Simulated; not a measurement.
System: fcc Au. Method: PBEsol (PAW).

Run with plane-wave cutoff 520 eV, 18×18×18 k mesh, Fermi–Dirac smearing 0.1 eV, perturbation theory, force constants from a 6×6×6 q mesh, scalar-relativistic PAW data made under PBE.

Quasi-harmonic isothermal bulk modulus against temperature at zero pressure (zero-point motion included); the last value is withheld.

```
T (K)  isothermal bulk modulus (GPa)
-----  -----------------------------
300                            155.9
400                            148.5
500                            140.5
600                            131.9
700                            122.4
800                                ?
```

Fit a straight line to the rows shown and predict the value at 800 K.

Means: 500 K and 139.84 GPa. Σ(T − T̄)(y − ȳ) = -8360.0 and Σ(T − T̄)² = 100000, so the slope is -0.0836 GPa/K. At 800 K: 139.84 + (-0.0836) × 300 = 114.8 GPa. The run gives 111.9 GPa.

Anharmonicity beyond the change of volume is left out; the electrons' thermal share is included.
